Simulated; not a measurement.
1T (CdI2-type) TaS₂ (undistorted form, which takes a superstructure on cooling) was calculated with r²SCAN+rVV10 (plane waves, PAW).

Run with plane-wave cutoff 560 eV, 18×18×10 k mesh (along the axes of the cell as run), Fermi–Dirac smearing 0.05 eV, scalar-relativistic PAW data made under PBE.

Computed at the level's own relaxed cell.

Q: Estimate the lattice constant a and c axis length that the calculation returns.

A: 
lattice constant a: 3.367 Å
c axis length: 5.953 Å

The run finds no gap.

Spin–orbit coupling is not included; it can open a gap where bands touch, and shift volumes and moduli.

Static lattice: no zero-point or thermal effects.
